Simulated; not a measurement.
Molecule: C2H2 (charge 0, triplet). 
Structure (B3LYP-D3(BJ)/def2-TZVP minimum search):
```xyz
4

C     -0.6725     0.0157    -0.0227
C      0.6186    -0.1710     0.2027
H     -1.1494     0.6555    -0.7689
H      1.4727     0.2762    -0.3112
```
Charge 0, spin multiplicity 3.

Total electronic energies in hartree. Conventions: valence correlation only, UHF/UKS for unpaired electrons, spin-orbit terms neglected. No relativistic terms. Basis-set limits of correlation are two-point, X^-3; Hartree-Fock from the larger set.

| level | program | energy (Eh) |
|---|---|---|
| RI-HF/aug-cc-pVTZ | unnamed code | -76.75067 |
| r2SCANh-D4/def2-TZVPD | unnamed code + dftd4 | -77.17633 |
| r2SCAN0-D4/def2-TZVPD | unnamed code + dftd4 | -77.17150 |
| RI-MP2/CBS(def2-TZVPP,def2-QZVPP) | unnamed code | -77.0411 |
| SCS-MP2/6-31G* | unnamed code | -76.91817 |
| CCSD/aug-cc-pVTZ | unnamed code | -77.03783 |
| CCSD(T)/def2-SVP | unnamed code | -76.91070 |
| CCSD(T)/def2-TZVPP | unnamed code | -77.04810 |
| CCSD(T)/CBS(def2-TZVPPD,def2-QZVPPD) | unnamed code | -77.0777 |

Totals of different functionals don't rank their quality; only differences between species are comparable.
